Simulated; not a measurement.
C2H3Cl, SMILES `C[C]Cl` (lower singlet) (charge 0, multiplicity 1). This singlet lies 0.40 eV below the relaxed triplet at the level frozen-core CCSD(T)/cc-pVTZ.

Cartesian coordinates (Å):
```xyz
6

C     -0.4600     0.0570     0.0015
C      0.7391    -0.7780     0.2201
Cl     2.1658     0.1070    -0.1376
H     -1.1039    -0.5095    -0.6840
H     -1.0139     0.0399     0.9498
H     -0.3271     1.0835    -0.3498
```
Charge 0, spin multiplicity 1.

The restricted HF start is unstable towards unrestricted orbitals.

**Question.** Give the natural occupations of the active orbitals, the CASSCF energy and the corrected energy for frozen-core SC-NEVPT2@CASSCF(6e,6o)/cc-pVTZ // B3LYP-D3(BJ)/def2-TZVP.

**Answer.** 
```yaml
natural_occupations: 1.99, 1.97, 1.92, 0.07, 0.03, 0.01
CASSCF energy: -536.9764 Ha
corrected_energy: -537.4153 Ha
```
